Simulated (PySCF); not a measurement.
Ionisation and electron attachment of mercaptoacetaldehyde

Parent: mercaptoacetaldehyde, `O=CCS` (C2H4OS). Coordinates in Å; atoms count from 1 in this order:
```
O    -2.0769    0.4923   -0.2394
C    -0.9670    0.4730    0.2182
C     0.0642   -0.5752   -0.1133
S     1.6074    0.1766   -0.7186
H    -0.6251    1.2635    0.9351
H    -0.3154   -1.2249   -0.9142
H     0.2689   -1.1979    0.7725
H     2.0612    0.6099    0.4772
```

Energies: ωB97X-D3(BJ)/ma-def2-TZVP (PySCF, density fitting, integration grid level 2) on PBE0-D3(BJ)/ma-def2-SVP structures. The prefix ma- adds one diffuse s and one diffuse p function on all atoms but H. ωB97X-D3(BJ) is ωB97X-V with D3(BJ) in place of VV10. Zero-point and thermal terms (298.15 K, 1 bar) come from unscaled PBE0-D3(BJ)/ma-def2-SVP harmonic frequencies, with soft modes damped to free rotors in the entropy.

Frontier levels of the parent: HOMO -9.75 eV, LUMO 0.92 eV.

Oxidation to the radical cation:
- Vertical ionisation energy (electronic): 9.86 eV
- Adiabatic ionisation energy (with zero-point energy): 9.60 eV
- Adiabatic, electronic part: 9.61 eV
- Vertical gap at the product's structure: 9.42 eV
- Inner reorganisation energy (four-point): 443 meV
- Relaxation of product / of parent: 248 / 195 meV
- ⟨S²⟩ of the product: 0.761
- Largest spin populations: S4 0.63, O1 0.24
- Largest changes of atomic charge: S4 0.52, O1 0.21, H (on C2) 0.10
- Distances that move most (Å): C2–C3 1.507 → 1.599; C3–S4 1.820 → 1.755; O1–C2 1.201 → 1.176; S4–H 1.350 → 1.361
- Potential in dichloromethane: 7.20 V absolute, 2.50 V against Fc+/Fc computed at 4.70 V (solvation -25 → -254 kJ/mol)

Vertical electron affinity to the radical anion: -0.82 eV. The product does not keep its bonds on relaxation, so no adiabatic value is given. The value is negative, so the extra electron is not bound, and the number hangs on the basis.

Solvents are IEF-PCM continua (electrostatics only, gas-phase structures); absolute potentials refer to an electron at rest in vacuum. Fc+/Fc in dichloromethane, 4.70 V, is ωB97X-D3(BJ)/ma-def2-TZVP on PBE0-D3(BJ)/def2-SVP structures with GFN2-xTB thermal terms. Benchmark calculations put it near 5.0 V in acetonitrile and DMSO, so it is about 0.3 V low, and the value against it can read up to that much too high.

Measured values (NIST Chemistry WebBook, evaluated or the median of agreeing entries): adiabatic ionisation energy 10.00 eV (computed 9.60, difference -0.40).

Run time: a run of the PySCF calculation behind this (8 atoms in its input) needed 9.6 min (wall time) on one thread of Arm Neoverse V1, with a peak memory of 0.65 GiB. The host was shared with other jobs.
